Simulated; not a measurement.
One change: `C#CC(=N)Cl` becomes `N=C(O)Cl`.

PBE0-D4/def2-TZVP geometries, multiplicity 1. Each molecule was computed in one conformer, which needn't be the lowest.

```tsv
property	`C#CC(=N)Cl`
zero-point energy (PBE0-D4/def2-TZVP) / kJ/mol	108.4
HOMO–LUMO gap (PBE/def2-TZVPP) / eV	4.28
LUMO energy (B3LYP/def2-TZVPP) / eV	-2.01
HOMO–LUMO gap (ωB97M-V/def2-TZVPP) / eV	11.05
LUMO energy (ωB97M-V/def2-TZVPP) / eV	0.39
HOMO energy (B3LYP/def2-TZVPP) / eV	-8.22
```

Problem. What does the change do to each property? (Estimate.)

Solution. Computed: 
```tsv
property	`N=C(O)Cl`	shift
zero-point energy (PBE0-D4/def2-TZVP) / kJ/mol	98.1	-10.3
HOMO–LUMO gap (PBE/def2-TZVPP) / eV	6.08	1.80
LUMO energy (B3LYP/def2-TZVPP) / eV	-0.13	1.88
HOMO–LUMO gap (ωB97M-V/def2-TZVPP) / eV	13.05	2.00
LUMO energy (ωB97M-V/def2-TZVPP) / eV	2.29	1.90
HOMO energy (B3LYP/def2-TZVPP) / eV	-8.23	-0.01
```

The zero-point energy changes by -10.3 kJ/mol with -3 modes.

B3LYP here is the variant with VWN-RPA as its local correlation; programs differ in this.

Positive LUMOs are unbound, so they and the gaps depend on the basis.

Wall-clock times of runs on species here (6 to 7 atoms): PBE0-D4/def2-TZVPP single point (2 runs), 2 to 2.7 s each; PBE0-D4/def2-TZVP vibrational analysis (2 runs), 58 to 95 s each. They ran on 2 threads of Arm Neoverse V1 or Arm Neoverse V2. The hosts were shared, and the program was a development build.
